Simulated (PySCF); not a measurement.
The group X on allenyl-X is varied. Gas-phase values, no solvent. One relaxed conformer stands for each flexible species; it need not be the lowest. Strings in code marks are SMILES.

These are PySCF with PBE-D3(BJ)/def2-TZVP // PBE0-D3(BJ)/def2-TZVP values and carry that method's errors. 

| species | S1 oscillator strength | HOMO–LUMO gap (eV) | LUMO (eV) |
|---|---|---|---|
| X = methyl | 0.000 | 5.43 | -0.62 |
| X = hydroxy | 0.000 | 4.08 | -1.32 |
| X = amino | 0.000 | 3.98 | -0.85 |
| X = formyl (`C=C=CC=O`) | 0.000 | 3.25 | -2.66 |
| X = silyl (`C=C=C[SiH3]`) | 0.001 | 5.22 | -1.18 |
| X = methylthio (`C=C=CSC`) | 0.000 | 3.84 | -1.15 |
| X = vinyl (`C=C=CC=C`) | 0.000 | 4.07 | -1.63 |
| X = hydroxymethyl (`C=C=CCO`) | 0.001 | 5.27 | -0.89 |
| X = germyl (`C=C=[CH][GeH3]`) | 0.002 | 5.32 | -0.98 |
| X = selanyl (`C=C=C[SeH]`) | 0.001 | 3.72 | -1.53 |
| X = fluoromethyl | 0.001 | 5.61 | -1.06 |
| X = siloxy (`C(=C=C)O[SiH3]`) | 0.000 | 4.23 | -1.43 |
